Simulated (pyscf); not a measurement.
fluoride (F⁻) + bromomethane (H₃C–Br) → fluoromethane (H₃C–F) + bromide (Br⁻) (substitution at C; singlet surface; Br–C broken, C–F formed). Structures and frequencies: ωB97X-D3(BJ)/def2-SVPD in PySCF. Correlated levels are frozen-core, on RHF or UHF. ΔMP2 is the change of the MP2 total energy from the triple- to the quadruple-zeta basis. Energies in kcal/mol from the separated reactants.

```csv
level,barrier,reaction energy
ωB97X-D3(BJ)/def2-TZVPD,-13.8,-38.9
PBE/def2-TZVPD,-20.0,-37.2
B3LYP-D3(BJ)/def2-TZVPD,[?],-39.8
M06-2X/def2-TZVPD,-16.8,-45.2
CCSD/def2-TZVPPD,-13.4,-41.1
CCSD(T)/def2-TZVPPD,-14.8,-39.0
CCSD(T)/def2-TZVPPD + ΔMP2(QZVPPD),[?],[?]
```

Problem. Complete the blanks.

Solution. 
- B3LYP-D3(BJ)/def2-TZVPD, barrier: -18.4
- CCSD(T)/def2-TZVPPD + ΔMP2(QZVPPD), barrier: -15.3
- CCSD(T)/def2-TZVPPD + ΔMP2(QZVPPD), reaction energy: -39.9

On the reactant side the descent ends in a bound adduct, 15.4 kcal/mol under the separated species and 1.6 kcal/mol under the saddle at ωB97X-D3(BJ)/def2-TZVPD. On the product side the descent ends in a bound adduct, 8.4 kcal/mol under the separated species and 33.5 kcal/mol under the saddle at ωB97X-D3(BJ)/def2-TZVPD. At every level the saddle geometry lies under the separated reactants, which fits a path through their ion–molecule complex (located at ωB97X-D3(BJ) alone). All values in the table are single points on the ωB97X-D3(BJ)/def2-SVPD structures; no other level's own saddle was sought. One saddle was located; it need not be the lowest between these sides. The angle at the attacked C is 180°. The CCSD(T) − MP2 part came from the unnamed code, without density fitting, on the same reference. The frozen core leaves the outer d or s,p core shells of the metals and heavy elements correlated in the MP2 and CC values, and def2-TZVPP describes them poorly, which can shift differences by a few kcal/mol. Elements up to Kr have no core potential and no relativistic terms here.
